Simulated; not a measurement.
The input, for the program:

```yaml
crystal:
  periodic: [false, false, false]
  atoms:
    - {symbol: B, position_ang: [0.000000, 0.000000, 0.000000]}
    - {symbol: As, position_ang: [0.000000, 0.000000, 1.586000]}
basis:
  gaussian: {orbitals: def2-mTZVP}
total_charge: 1
magnetization: {spin_polarized: true, initial_magnetization: 3}
correlation: {method: mp2, electrons: outside_noble_gas}
```

```sh
$ dft run in.yaml --threads 1 --pin off --events-out ev --progress --plain --max-ram 2393MiB
```

Log:

```
550 factors; integrals over basis functions are off by at most 8.4e-4 eV
mean field evaluation 1: about -61453.3930 eV, gradient 8.8e0 eV
mean field evaluation 2: about -61453.4057 eV, gradient 8.8e0 eV
mean field evaluation 4: about -61454.3183 eV, gradient 2.4e0 eV
mean field evaluation 8: about -61454.5069 eV, gradient 1.7e-1 eV
mean field -61454.50762175 eV, -2258.4114997379 hartree, gradient 5.6e-6 eV, S^2 3.756445; 0 other end points of the search recorded, 0 dependent functions left out
15 core orbitals not correlated: weight in the atoms' cores, before any rotation towards them, 0.999 or more for the frozen orbitals, at most 0.001 for the correlated occupied ones
reference -61454.50762175 eV, -2258.4114997379 hartree; 5, 2 occupied and 35, 38 virtual orbitals, 550 factors
second order -2.76310943 eV of doubles, -0.00000000 eV of singles
Total energy: -61457.27073118 eV, -2258.5130421367 hartree
```

Ran on 1 thread of Arm Neoverse V1, shared host: 0.63 s wall, 0.1 GiB peak host memory.
